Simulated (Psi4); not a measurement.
# C4H2 (SMILES C#CC#C) at B2PLYP/aug-cc-pVDZ (density fitting for correlation)

What is the energy change on altering one bond length of C4H2 at B2PLYP/aug-cc-pVDZ (density fitting for correlation)? 

The results are computed with Psi4 1.11.

2 further runs of the same task are left out: 2 set aside as unsound or not needed.

### Step 1. Starting point

C4H2 has 6 atoms, charge 0, and is taken as a singlet. As SMILES, `C#CC#C`. Geometry: relaxed at PBE0-D4/def2-TZVP.

Bond lengths: C1–C2 1.205 Å, C2–C3 1.364 Å, C3–C4 1.205 Å, C1–H5 1.064 Å, C4–H6 1.064 Å. Angles: C1–C2–C3 180.0°, C2–C3–C4 180.0°, C2–C1–H5 180.0°, C3–C4–H6 180.0°.

### Step 2. The energy at B2PLYP/aug-cc-pVDZ (density fitting for correlation)

run.py

```python
import numpy as np
from ase.calculators.psi4 import Psi4
from ase import Atoms

a = Atoms(['C', 'C', 'C', 'C', 'H', 'H'], positions=[
    [1.419140, -1.102190, 0.574700],
    [0.512970, -0.398530, 0.207720],
    [-0.513080, 0.398350, -0.207780],
    [-1.419150, 1.102170, -0.574710],
    [2.219890, -1.723930, 0.898960],
    [-2.219770, 1.724120, -0.898890],
])
calc = Psi4(atoms=a, method='b2plyp', basis='aug-cc-pVDZ', memory='1600MB', num_threads=1, charge=0, multiplicity=1, label='calc')
calc.psi4.set_options({'puream': True, 'e_convergence': 1e-09, 'd_convergence': 1e-08, 'scf_type': 'pk', 'dft_radial_points': 99, 'dft_spherical_points': 590, 'num_frozen_docc': 4})
a.calc = calc

print(f'energy: {a.get_potential_energy():.6f} eV')
```

Run with:

```bash
$ python run.py
```

calc.dat:

```text
[...]
  Running in c1 symmetry.
[...]
  Nuclear repulsion =   77.394978153830465
[...]
  Multiplicity = 1
[...]
  Nalpha       = 13
  Nbeta        = 13
[...]
    Number of basis functions: 110
[...]
   @RKS iter   1:  -153.01488587232339   -9.03985e-01   4.44947e-03 DIIS/ADIIS
[...]
   @RKS iter   9:  -153.16553523055572   -3.04112e-12   5.84410e-09 DIIS
[...]
    Orbital Energies [Eh]
    ---------------------
    Doubly Occupied:
       1A    -10.665192     2A    -10.664343     3A    -10.655595
       4A    -10.655588     5A     -0.933522     6A     -0.870454
       7A     -0.731158     8A     -0.624298     9A     -0.599892
      10A     -0.420736    11A     -0.420736    12A     -0.314075
      13A     -0.314075
[...]
  @RKS Final Energy:  -153.16553523055572
   => Energetics <=
    Nuclear Repulsion Energy =             77.3949781538304649
    One-Electron Energy =                -357.6917796235617288
    Two-Electron Energy =                 137.8052263106788189
    DFT Exchange-Correlation Energy =     -10.6739600715033003
    Empirical Dispersion Energy =           0.0000000000000000
    VV10 Nonlocal Energy =                  0.0000000000000000
    Total Energy =                       -153.1655352305557187
[...]
 Multipole Moments:
 ------------------------------------------------------------------------------------
     Multipole            Electronic (a.u.)      Nuclear  (a.u.)        Total (a.u.)
 ------------------------------------------------------------------------------------
 L = 1.  Multiply by 2.5417464519 to convert [e a0] to [Debye]
 Dipole X            :         -0.0000995            0.0001619            0.0000625
 Dipole Y            :         -0.0001672            0.0002609            0.0000937
 Dipole Z            :         -0.0000573            0.0000945            0.0000372
 Magnitude           :                                                    0.0001186
[...]
```

Standard output:

```text
energy: -4172.591768 eV
```

Wall time 11 s (1 thread of AMD EPYC 9R45 (Zen 5), shared host); peak memory 0.57 GiB.

### Step 3. The distorted shape, same level

c4h2.dat

```
memory 1.6 GB

molecule {
  0 1
  C      1.726976    -1.341271     0.699359
  C      0.820806    -0.637611     0.332379
  C     -0.513080     0.398350    -0.207780
  C     -1.419150     1.102170    -0.574710
  H      2.527726    -1.963011     1.023619
  H     -2.219770     1.724120    -0.898890
  symmetry c1
}

set puream true
set e_convergence 1e-09
set d_convergence 1e-08
set scf_type pk
set dft_radial_points 99
set dft_spherical_points 590
set num_frozen_docc 4

E, wfn = energy("b2plyp/aug-cc-pVDZ", return_wfn=True)
```

Run with:

```bash
$ psi4 -i c4h2.dat -o c4h2.out -n 1
```

c4h2.out:

```text
[...]
  Running in c1 symmetry.
[...]
  Nuclear repulsion =   71.353988586249386
[...]
  Multiplicity = 1
[...]
  Nalpha       = 13
  Nbeta        = 13
[...]
    Number of basis functions: 110
[...]
   @RKS iter   1:  -152.94100169108762   -1.18230e+00   4.72846e-03 ADIIS/DIIS
[...]
   @RKS iter  10:  -153.09201292756774   -7.10543e-13   1.45732e-09 DIIS
[...]
    Orbital Energies [Eh]
    ---------------------
    Doubly Occupied:
       1A    -10.701059     2A    -10.700918     3A    -10.661435
       4A    -10.661425     5A     -0.903611     6A     -0.881199
       7A     -0.662759     8A     -0.630340     9A     -0.559103
      10A     -0.389794    11A     -0.389794    12A     -0.340799
      13A     -0.340799
[...]
  @RKS Final Energy:  -153.09201292756774
   => Energetics <=
    Nuclear Repulsion Energy =             71.3539885862493861
    One-Electron Energy =                -345.6093175462581257
    Two-Electron Energy =                 131.7599255109158207
    DFT Exchange-Correlation Energy =     -10.5966094784748037
    Empirical Dispersion Energy =           0.0000000000000000
    VV10 Nonlocal Energy =                  0.0000000000000000
    Total Energy =                       -153.0920129275677368
[...]
 Multipole Moments:
 ------------------------------------------------------------------------------------
     Multipole            Electronic (a.u.)      Nuclear  (a.u.)        Total (a.u.)
 ------------------------------------------------------------------------------------
 L = 1.  Multiply by 2.5417464519 to convert [e a0] to [Debye]
 Dipole X            :         -0.0001890            0.0003054            0.0001164
 Dipole Y            :         -0.0000608            0.0000998            0.0000389
 Dipole Z            :          0.0000026           -0.0000018            0.0000008
 Magnitude           :                                                    0.0001227
[...]
```

Wall time 11 s (1 thread of AMD EPYC 9R45 (Zen 5), shared host); peak memory 0.55 GiB.

### Step 4. Results

At B2PLYP/aug-cc-pVDZ (density fitting for correlation), 4 core orbitals frozen:

```
                                                         quantity          value
                                        first shape: total energy  -153.33992 Eh
                   first shape: HOMO energy (SCF part's orbitals)       -8.55 eV
                   first shape: LUMO energy (SCF part's orbitals)        0.38 eV
                 first shape: HOMO–LUMO gap (SCF part's orbitals)        8.92 eV
                                    distorted shape: total energy  -153.26921 Eh
               distorted shape: HOMO energy (SCF part's orbitals)       -9.27 eV
               distorted shape: LUMO energy (SCF part's orbitals)        0.43 eV
             distorted shape: HOMO–LUMO gap (SCF part's orbitals)        9.70 eV
energy change with the C2–C3 bond stretched from 1.364 to 1.773 Å       1.924 eV
```

**Reading.** With the C2–C3 bond stretched from 1.364 to 1.773 Å the energy rises by 1.92 eV (44 kcal/mol). The first shape isn't relaxed at this level, so the change isn't measured from a minimum.
